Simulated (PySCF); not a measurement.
Homolysis of single bonds, series silaethenyl-X. Isolated molecules, 0 K electronic values unless said otherwise. One relaxed conformer stands for each flexible species; it need not be the lowest. Strings in code marks are SMILES.

Computed with PBE-D3(BJ)/def2-TZVP // PBE0-D3(BJ)/def2-TZVP (PySCF 2.14.0). 

```json
[
 {"species": "radical fragment (`C=[SiH]`)", "dipole moment (D)": "…"},
 {"species": "radical fragment (`[CH3]`)", "dipole moment (D)": "0.00"},
 {"species": "radical fragment (`C[CH][SiH]=C` (C–Si–C–C torsion 0°))", "dipole moment (D)": "–"},
 {"species": "whole molecule (`[SiH](=C)Cl`)", "dipole moment (D)": "0.74"},
 {"species": "whole molecule (`O(C)[SiH]=C` (C–Si–O–C torsion 0°))", "dipole moment (D)": "–"},
 {"species": "radical fragment (`[NH2]`)", "dipole moment (D)": "1.91"},
 {"species": "whole molecule (`[SiH](=C)C#N`)", "dipole moment (D)": "3.12"},
 {"species": "whole molecule (`C=[SiH]C=O` (C–Si–C–O torsion 0°))", "dipole moment (D)": "–"},
 {"species": "whole molecule (`C=[SiH]C(C)=O` (C–Si–C–O torsion 0°))", "dipole moment (D)": "–"},
 {"species": "whole molecule (`C=[SiH]C(=O)O` (C–Si–C–O torsion 0°, Si–C–O–H torsion -180°))", "dipole moment (D)": "–"},
 {"species": "radical fragment (`C=[SiH][S]`)", "dipole moment (D)": "2.92"},
 {"species": "radical fragment (`C=[CH]`)", "dipole moment (D)": "0.73"}
]
```

Question: What belongs in the gaps?

Answer: 
- radical fragment (`C=[SiH]`), dipole moment (D): 0.50
